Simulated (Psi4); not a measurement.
**UHF/def2-TZVPP (sweep point 4) run of PH (SMILES [PH])**

What is the vertical ionisation energy of PH at UHF/def2-TZVPP (sweep point 4)? 

Program for the calculation: Psi4 1.11.

### 1 The molecule

The species is PH (2 atoms), meant as a triplet with charge 0. As SMILES, `[PH]`. The coordinates come from a GFN2-xTB relaxation.

Bond lengths: P1–H2 1.399 Å.

### 2 A single-point energy at UHF/def2-TZVPP (sweep point 4)

Input file job.dat:

```
memory 1.6 GB

molecule {
  0 3
  P      0.00000000     0.00000000     0.00000000
  H      0.00000000     0.00000000     2.64385913
  units au
  symmetry c1
}

set globals {
  basis     def2-TZVPP
  reference uhf
  puream    true
  scf_type  pk
  maxiter   150
}

e_tot, wfn = energy("hf", return_wfn=True)
print_variables()
```

The run is started by

```bash
$ psi4 -n 1 job.dat job.out
```

job.out:

```text
[...]
  Running in c1 symmetry.
[...]
  Nuclear repulsion =    5.673524670733875
[...]
  Multiplicity = 3
[...]
  Nalpha       = 9
  Nbeta        = 7
[...]
    Number of basis functions: 56
[...]
   @UHF iter   1:  -341.27503310404410   -5.93316e-01   3.32707e-03 DIIS/ADIIS
[...]
   @UHF iter   9:  -341.29232724359906   -5.72713e-08   6.13375e-07 DIIS
[...]
   @S^2 Observed:                2.028492753E+00
[...]
    Orbital Energies [Eh]
    ---------------------
    Alpha Occupied:
       1A    -79.964765     2A     -7.509448     3A     -5.411787
       4A     -5.411787     5A     -5.396214     6A     -0.852994
       7A     -0.477848     8A     -0.385210     9A     -0.385210
    Alpha Virtual:
      10A      0.147523    11A      0.272307    12A      0.337875
      13A      0.337875    14A      0.391085    15A      0.391085
      16A      0.391704    17A      0.400106    18A      0.400106
      19A      0.546704    20A      0.746065    21A      1.004069
      22A      1.004069    23A      1.228991    24A      1.432322
      25A      1.432322    26A      1.438073    27A      1.438073
[...]
  @UHF Final Energy:  -341.29232724359906
   => Energetics <=
    Nuclear Repulsion Energy =              5.6735246707338751
    One-Electron Energy =                -483.4135211815363959
    Two-Electron Energy =                 136.4476692672034801
    Total Energy =                       -341.2923272435990611
  UHF NO Occupations:
  HONO-2 :    7  A 1.9863412
  HONO-1 :    8  A 1.0000000
[...]
 Multipole Moments:
 ------------------------------------------------------------------------------------
     Multipole            Electronic (a.u.)      Nuclear  (a.u.)        Total (a.u.)
 ------------------------------------------------------------------------------------
 L = 1.  Multiply by 2.5417464519 to convert [e a0] to [Debye]
 Dipole X            :         -0.0000000            0.0000000           -0.0000000
 Dipole Y            :         -0.0000000            0.0000000           -0.0000000
 Dipole Z            :         -1.0874187            1.3108184            0.2233997
 Magnitude           :                                                    0.2233997
[...]
```

Wall time 0.94 s (1 thread of AMD EPYC 9R45 (Zen 5), shared host); peak memory 0.22 GiB.

### 3 The doublet cation

Input file input.inp:

```
memory 1.6 GB

molecule system {
  1 2
  P      0.00000000     0.00000000     0.00000000
  H      0.00000000     0.00000000     2.64385913
  units bohr
  symmetry c1
}

set basis def2-TZVPP
set reference uhf
set puream true
set scf_type pk
set maxiter 150

result, w = energy("scf", return_wfn=True)
```

The run is started by

```bash
$ psi4 -i input.inp -o input.out -n 1
```

input.out:

```text
[...]
  Running in c1 symmetry.
[...]
  Nuclear repulsion =    5.673524670733875
[...]
  Multiplicity = 2
[...]
  Nalpha       = 8
  Nbeta        = 7
[...]
    Number of basis functions: 56
[...]
   @UHF iter   1:  -340.89644447998359   -2.14728e-01   3.91441e-03 ADIIS/DIIS
[...]
   @UHF iter   9:  -340.93768906818701   -4.45475e-08   4.86971e-07 DIIS
[...]
   @S^2 Observed:                7.675458456E-01
[...]
    Orbital Energies [Eh]
    ---------------------
    Alpha Occupied:
       1A    -80.359287     2A     -7.896622     3A     -5.800645
       4A     -5.784396     5A     -5.782519     6A     -1.145335
       7A     -0.788264     8A     -0.708548
    Alpha Virtual:
       9A     -0.326960    10A     -0.097483    11A      0.031977
      12A      0.092294    13A      0.102286    14A      0.112093
      15A      0.119853    16A      0.121377    17A      0.125140
      18A      0.127034    19A      0.291184    20A      0.463650
      21A      0.722786    22A      0.726674    23A      0.938115
      24A      1.094368    25A      1.094409    26A      1.102299
[...]
  @UHF Final Energy:  -340.93768906818701
   => Energetics <=
    Nuclear Repulsion Energy =              5.6735246707338751
    One-Electron Energy =                -477.5706236108392773
    Two-Electron Energy =                 130.9594098719184103
    Total Energy =                       -340.9376890681870123
  UHF NO Occupations:
  HONO-2 :    6  A 1.9997176
  HONO-1 :    7  A 1.9914801
[...]
 Multipole Moments:
 ------------------------------------------------------------------------------------
     Multipole            Electronic (a.u.)      Nuclear  (a.u.)        Total (a.u.)
 ------------------------------------------------------------------------------------
 L = 1.  Multiply by 2.5417464519 to convert [e a0] to [Debye]
 Dipole X            :          0.0000000            0.0000000            0.0000000
 Dipole Y            :         -0.0000000            0.0000000           -0.0000000
 Dipole Z            :         -0.9419358            1.3108184            0.3688826
 Magnitude           :                                                    0.3688826
[...]
```

Run time: 0.94 s. Hardware: 1 thread of AMD EPYC 9R45 (Zen 5), shared host; peak memory 0.22 GiB.

### 4 Summary of results

Level: UHF/def2-TZVPP (sweep point 4).

```
                                          quantity          value
                          triplet PH: total energy  -341.29233 Eh
                         triplet PH: dipole moment         0.57 D
    triplet PH: HOMO energy (highest over α and β)      -10.48 eV
     triplet PH: LUMO energy (lowest over α and β)        1.26 eV
                                  triplet PH: ⟨S²⟩          2.028
                      doublet cation: total energy  -340.93769 Eh
doublet cation: HOMO energy (highest over α and β)      -19.28 eV
 doublet cation: LUMO energy (lowest over α and β)       -8.90 eV
                              doublet cation: ⟨S²⟩          0.768
vertical ionisation energy (to the doublet cation)       9.650 eV
```

In words: The vertical ionisation energy comes to 9.65 eV (223 kcal/mol).
